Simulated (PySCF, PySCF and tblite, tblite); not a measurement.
# C₅H₉N: a path driven as rotation about a bond, and NMR exchange, part 2 of 2

PySCF and tblite. Atoms count from 0. Earlier steps stand in the parts before.

### Step 8. Shieldings, saddle of leg 1: PBE0/pcSseg-1

The job: settings as JSON, then the geometry in Å.

```
{"job": {"kind": "nmr", "xc": "PBE0", "basis": "pcSseg-1", "pop": false}, "charge": 0, "multiplicity": 1}
C     -1.316907    -0.037378     1.380396
C     -0.574084    -0.362833     0.319460
C     -0.289554    -1.773035    -0.100100
C      0.026808     0.703993    -0.547811
C      1.446141     1.080356    -0.215166
N     -0.677653     1.195590    -1.484409
H     -1.758692    -0.806377     2.020904
H     -1.518805     1.006589     1.634762
H     -0.727910    -2.498519     0.599202
H     -0.707435    -1.953697    -1.103972
H      0.793973    -1.966763    -0.166755
H      2.092352     0.189046    -0.183672
H      1.486819     1.531582     0.788998
H      1.858464     1.791981    -0.945368
H     -0.133516     1.899464    -1.996470
```

What it wrote:

```text
coarse grid: 12072 points
cycle   1  E = -250.2329501976  dE =  5.471e-01  |g| = 4.814e-01  |ddm| = 3.374e+00
cycle   2  E = -250.1876045584  dE =  4.535e-02  |g| = 6.817e-01  |ddm| = 1.153e+00
cycle   3  E = -250.2873131233  dE = -9.971e-02  |g| = 1.425e-01  |ddm| = 6.817e-01
cycle   4  E = -250.2920295744  dE = -4.716e-03  |g| = 3.122e-02  |ddm| = 1.382e-01
cycle   5  E = -250.2922467433  dE = -2.172e-04  |g| = 9.174e-03  |ddm| = 3.782e-02
cycle   6  E = -250.2922640928  dE = -1.735e-05  |g| = 3.511e-03  |ddm| = 9.351e-03
cycle   7  E = -250.2922671086  dE = -3.016e-06  |g| = 6.127e-04  |ddm| = 3.448e-03
final grid: 115384 points
cycle   8  E = -250.3271532745  dE = -3.239e-05  |g| = 7.421e-03  |ddm| = 2.897e-02
cycle   9  E = -250.3271521597  dE =  1.115e-06  |g| = 7.800e-03  |ddm| = 1.383e-02
cycle  10  E = -250.3271676093  dE = -1.545e-05  |g| = 6.576e-04  |ddm| = 7.079e-03
cycle  11  E = -250.3271676988  dE = -8.948e-08  |g| = 2.684e-04  |ddm| = 7.246e-04
cycle  12  E = -250.3271677167  dE = -1.793e-08  |g| = 4.245e-05  |ddm| = 2.322e-04
cycle  13  E = -250.3271677170  dE = -2.759e-10  |g| = 2.468e-05  |ddm| = 5.969e-05
converged SCF energy = -250.3271677170

GIAO shielding tensors (ppm)
atom      isotropic    diamagn.    paramagn.     s11        s22        s33       span
  0 C       65.801     252.176    -186.376    -37.226     84.333    150.295    187.520
  1 C       26.985     261.913    -234.928    -95.787     33.212    143.530    239.318
  2 C      160.081     246.020     -85.939    144.538    151.505    184.199     39.661
  3 C       -2.560     252.918    -255.478   -119.226    -10.457    122.004    241.230
  4 C      152.906     251.307     -98.401    123.806    147.870    187.041     63.235
  5 N      -92.237     320.078    -412.315   -404.828    -66.031    194.149    598.977
  6 H       26.122      30.380      -4.258     23.403     25.412     29.552      6.149
  7 H       26.261      31.012      -4.751     22.977     25.372     30.434      7.457
  8 H       29.427      29.411       0.015     26.173     27.960     34.147      7.974
  9 H       29.186      28.605       0.580     25.516     27.475     34.567      9.051
 10 H       29.312      29.650      -0.337     25.371     28.701     33.866      8.495
 11 H       28.875      30.602      -1.726     25.187     29.210     32.228      7.042
 12 H       29.116      30.160      -1.044     25.889     28.384     33.076      7.187
 13 H       29.861      30.516      -0.655     26.981     28.044     34.558      7.577
 14 H       21.479      32.376     -10.897     13.024     25.180     26.232     13.208
```

Run time: 12 s. Hardware: 1 thread of Intel Xeon 6975P-C, shared host; peak memory 0.74 GiB.

In short: HOMO -7.33 eV, LUMO 0.10 eV; dipole 2.41 D.

The fields below are evaluated on a grid from the run's orbitals.

Frontier orbitals at PBE0/pcSseg-1, with the share of their density that lies nearest to each atom:

| orbital | energy (eV) | lies on |
| --- | --- | --- |
| HOMO | -7.33 | C0, C1 about 31 % each; N5 13 % |
| LUMO | 0.10 | C3 37 %; N5 32 % |

ELF in a plane through or near 7 of the atoms.

Values, 10 rows by 14 columns:
```
0.00 0.00 0.00 0.00 0.00 0.00 0.00 0.00 0.00 0.00 0.00 0.00 0.00 0.00
0.00 0.00 0.00 0.00 0.00 0.00 0.00 0.02 0.03 0.00 0.00 0.00 0.00 0.00
0.00 0.00 0.00 0.00 0.00 0.00 0.08 0.99 0.99 0.10 0.06 0.01 0.00 0.00
0.00 0.00 0.00 0.00 0.01 0.01 0.01 0.87 0.92 0.82 0.99 0.90 0.00 0.00
0.00 0.00 0.10 0.40 0.21 0.53 0.45 0.55 0.87 0.39 0.52 0.12 0.00 0.00
0.00 0.00 0.92 1.00 0.83 0.85 0.62 0.59 0.88 0.55 0.94 0.86 0.00 0.00
0.00 0.00 0.21 0.76 0.22 0.22 0.05 0.25 0.81 0.51 0.99 0.98 0.02 0.00
0.00 0.00 0.00 0.00 0.01 0.01 0.00 0.63 0.91 0.29 0.06 0.03 0.00 0.00
0.00 0.00 0.00 0.00 0.00 0.00 0.00 0.01 0.02 0.01 0.00 0.00 0.00 0.00
0.00 0.00 0.00 0.00 0.00 0.00 0.00 0.00 0.00 0.00 0.00 0.00 0.00 0.00
```
The map spans 10.6 Å across and 9.9 Å up, centred on the molecule. Atoms in the plane (x, y in Å): C0 (1.3, 1.4), C1 (0.7, 0.2), C2 (1.5, -1.1), H6 (2.3, 1.5), H7 (0.7, 2.4), H8 (2.5, -0.9), H13 (-2.7, -0.3).

On the surface of density 0.002 e/bohr³ the electrostatic potential runs from -2.10 V near N5 to 1.19 V near H14.

### Step 9. Shieldings, end: PBE0/pcSseg-1

The job: settings as JSON, then the geometry in Å.

```
{"job": {"kind": "nmr", "xc": "PBE0", "basis": "pcSseg-1", "pop": false}, "charge": 0, "multiplicity": 1}
C     -1.817233    -0.135700     0.954904
C     -0.628606    -0.300528     0.358924
C      0.097805    -1.614470     0.379267
C      0.001567     0.861482    -0.349132
C      1.443861     0.713067    -0.761275
N     -0.695097     1.908532    -0.559583
H     -2.308919    -0.959647     1.478531
H     -2.313284     0.836615     0.916339
H     -0.484449    -2.373471     0.918996
H      0.281668    -1.993728    -0.639629
H      1.081631    -1.535278     0.869346
H      1.576588    -0.129913    -1.457028
H      2.085668     0.507617     0.110454
H      1.805070     1.627610    -1.251668
H     -0.130637     2.620448    -1.030547
```

What it wrote:

```text
coarse grid: 12072 points
cycle   1  E = -250.2365272643  dE =  5.476e-01  |g| = 4.822e-01  |ddm| = 3.452e+00
cycle   2  E = -250.1881487022  dE =  4.838e-02  |g| = 6.895e-01  |ddm| = 1.464e+00
cycle   3  E = -250.2907811929  dE = -1.026e-01  |g| = 1.462e-01  |ddm| = 9.346e-01
cycle   4  E = -250.2957862052  dE = -5.005e-03  |g| = 2.925e-02  |ddm| = 1.476e-01
cycle   5  E = -250.2959868033  dE = -2.006e-04  |g| = 6.247e-03  |ddm| = 4.522e-02
cycle   6  E = -250.2959935918  dE = -6.789e-06  |g| = 3.132e-03  |ddm| = 7.517e-03
final grid: 115384 points
cycle   7  E = -250.3306937720  dE = -3.253e-05  |g| = 9.669e-03  |ddm| = 3.312e-02
cycle   8  E = -250.3306680923  dE =  2.568e-05  |g| = 1.392e-02  |ddm| = 2.272e-02
cycle   9  E = -250.3307170522  dE = -4.896e-05  |g| = 2.197e-03  |ddm| = 1.359e-02
cycle  10  E = -250.3307182806  dE = -1.228e-06  |g| = 1.739e-04  |ddm| = 1.790e-03
cycle  11  E = -250.3307182819  dE = -1.344e-09  |g| = 1.700e-04  |ddm| = 2.658e-04
cycle  12  E = -250.3307182881  dE = -6.185e-09  |g| = 2.573e-05  |ddm| = 1.751e-04
cycle  13  E = -250.3307182883  dE = -1.402e-10  |g| = 1.008e-05  |ddm| = 3.725e-05
converged SCF energy = -250.3307182883

GIAO shielding tensors (ppm)
atom      isotropic    diamagn.    paramagn.     s11        s22        s33       span
  0 C       56.378     252.289    -195.910    -52.438     66.948    154.625    207.063
  1 C       37.326     261.184    -223.858    -82.168     45.518    148.627    230.795
  2 C      161.491     246.793     -85.302    148.252    155.046    181.176     32.924
  3 C        7.287     252.306    -245.020   -111.903      6.041    127.722    239.625
  4 C      154.219     251.559     -97.340    129.206    150.462    182.990     53.784
  5 N      -80.730     321.647    -402.378   -393.997    -42.971    194.778    588.775
  6 H       25.858      30.295      -4.437     22.915     25.170     29.488      6.574
  7 H       24.327      31.163      -6.836     21.926     22.832     28.223      6.297
  8 H       29.346      29.460      -0.114     25.409     28.428     34.202      8.793
  9 H       29.416      29.757      -0.341     25.797     28.064     34.386      8.589
 10 H       29.355      29.943      -0.588     25.522     28.516     34.027      8.505
 11 H       29.007      30.567      -1.560     24.948     29.329     32.743      7.795
 12 H       29.099      30.566      -1.467     25.352     28.926     33.017      7.665
 13 H       29.883      30.345      -0.462     26.585     28.729     34.335      7.750
 14 H       21.717      32.614     -10.897     13.010     24.867     27.274     14.264
```

Run time: 9.3 s. Hardware: 1 thread of Intel Xeon 6975P-C, shared host; peak memory 0.74 GiB.

Key values: HOMO -7.02 eV, LUMO -0.94 eV; dipole 2.41 D.

### Step 10. The path in numbers

The job: settings as JSON, then the geometry in Å.

```
{"job": {"smiles": "C=C(C)C(C)=N", "charge": 0, "mult": 1, "motion": "rotation", "what": "diene or enone", "atoms": [1, 3], "drives": [{"terms": [["t", [0, 1, 3, 4], 0.25], ["t", [0, 1, 3, 5], 0.25], ["t", [2, 1, 3, 4], 0.25], ["t", [2, 1, 3, 5], 0.25]], "by": 180, "n": 12}], "study": "path", "level": {"kind": "nmr", "xc": "PBE0", "basis": "pcSseg-1"}, "fields": [100, 270, 360], "first": 5, "seed": 941, "refine": {"xc": "PBE0", "basis": "def2-SVP"}, "kind": "path"}, "charge": 0, "multiplicity": 1}
C     -0.484614    -0.312220     1.607948
C     -0.352776    -0.505596     0.298057
C     -0.927372    -1.706621    -0.386274
C      0.363445     0.438276    -0.580055
C      0.972175     1.671083     0.036276
N      0.420769     0.147836    -1.810020
H     -1.014364    -1.021760     2.221609
H     -0.081886     0.541582     2.123536
H     -1.436232    -2.354515     0.322074
H     -1.624827    -1.389150    -1.157897
H     -0.133431    -2.259559    -0.882825
H      1.704897     1.392901     0.791514
H      0.201109     2.276199     0.509533
H      1.466985     2.270080    -0.727080
H      0.921710     0.819453    -2.388309
```

What it wrote:

```text
stationary points (kcal/mol above the start)
  n  kind          group   xTB      DFT    lowest mode
  0  minimum      Cs       0.00     0.00      35.8
  1  saddle       C1       2.67     5.78     -53.4
  2  minimum      C1       0.99     3.52      31.5

GFN2-xTB energies: T/K, barrier G, reaction G (kcal/mol), k forward, k back (1/s)
 150.00     2.32     1.04   2.57e+09   4.16e+10
 200.00     2.37     1.05   2.14e+10   1.51e+11
 250.00     2.43     1.07   7.89e+10   3.37e+11
 298.15     2.49     1.08   1.86e+11   5.76e+11
 350.00     2.56     1.09   3.65e+11   8.78e+11
 400.00     2.65     1.10   5.98e+11    1.2e+12
 500.00     2.83     1.12   1.21e+12   1.87e+12

PBE0-D3(BJ)/def2-SVP energies: T/K, barrier G, reaction G (kcal/mol), k forward, k back (1/s)
 150.00     5.93     3.47   1.44e+04    8.3e+08
 200.00     5.98     3.49   2.46e+06   8.01e+09
 250.00     6.03     3.50   5.57e+07   3.22e+10
 298.15     6.09     3.52   4.25e+08   8.03e+10
 350.00     6.17     3.53   2.05e+09   1.64e+11
 400.00     6.25     3.54   6.41e+09   2.76e+11
 500.00     6.44     3.56   3.21e+10   5.77e+11

PBE0/pcSseg-1 + D3(BJ) energies: T/K, barrier G, reaction G (kcal/mol), k forward, k back (1/s)
 150.00     5.43     3.57   7.54e+04   5.99e+09
 200.00     5.48     3.58   8.54e+06   3.53e+10
 250.00     5.54     3.60   1.51e+08   1.05e+11
 298.15     5.60     3.61   9.79e+08   2.17e+11
 350.00     5.67     3.62   4.18e+09   3.82e+11
 400.00     5.76     3.64   1.19e+10   5.78e+11
 500.00     5.94     3.65   5.28e+10   1.04e+12
```

Barriers by level (kcal/mol; entropies in cal/(mol K)). Zero-point and thermal terms come from xTB in every row. ΔG‡ leaves symmetry out; the rate counts equivalent paths (a factor of 2); effective ΔG‡, where given, is the barrier that would give that rate by Eyring's equation alone:

| level | ΔE‡ | with zero-point | ΔH‡ | ΔS‡ | ΔG‡ (298 K) | ΔE of reaction | k at 298 K (1/s) | effective ΔG‡ |
| --- | --- | --- | --- | --- | --- | --- | --- | --- |
| GFN2-xTB | 2.67 | 2.22 | 1.89 | -2.0 | 2.49 | 0.99 | 1.9e+11 | 2.08 |
| PBE0-D3(BJ)/def2-SVP | 6.28 | 5.82 | 5.49 | -2.0 | 6.09 | 3.42 | 4.2e+08 | 5.68 |
| PBE0/pcSseg-1 + D3(BJ) | 5.78 | 5.33 | 5.00 | -2.0 | 5.60 | 3.52 | 9.8e+08 | 5.19 |

Sites that the driver pairs across this motion, and where their lines would merge (no couplings; faster rotations or exchange between molecules can average them sooner):

| nucleus | sites: shielding (ppm) | proton frequency (MHz) | spread (Hz) | coalescence (K) | lines at 298 K |
| --- | --- | --- | --- | --- | --- |
| $^{13}$C | C1: 29.2; C1 (end): 37.3 | 360 | 737 | not given | – |
| $^{15}$N | N5: -98.3; N5 (end): -80.7 | 360 | 641 | not given | – |
| $^{1}$H | H7: 25.66; H7 (end): 24.33 | 360 | 480 | not given | – |
| $^{13}$C | C4: 156.5; C4 (end): 154.2 | 360 | 205 | not given | – |
| $^{13}$C | C0: 58.1; C0 (end): 56.4 | 360 | 152 | not given | – |
| $^{1}$H | H14: 21.32; H14 (end): 21.72 | 360 | 142 | not given | – |
| $^{13}$C | C3: 6.0; C3 (end): 7.3 | 360 | 119 | not given | – |
| $^{1}$H | H6: 25.56; H6 (end): 25.86 | 360 | 106 | not given | – |

A dash: the driver gave no coalescence for this row (it judged the minor form too scarce).

Rows that set an atom against itself at the end compare its shielding in the two forms.

### Step 11. Results

This closing draws on all 2 parts.

| quantity | value |
| --- | --- |
| barrier (PBE0/pcSseg-1 + D3(BJ)) | ΔE‡ 5.8, ΔG‡(298 K) 5.6 kcal/mol |
| barrier (GFN2-xTB) | ΔE‡ 2.7 kcal/mol |
| rate at 298 K | 9.8e+08 s⁻¹ |
| end of the path | 3.5 kcal/mol from the start |

What this shows: The barrier is 5.8 kcal/mol at the DFT level (xTB: 2.7); with thermal terms and the count of paths the DFT value gives a rate of 9.8e+08 s⁻¹ at 298 K. An error of 1.4 kcal/mol changes that rate tenfold.
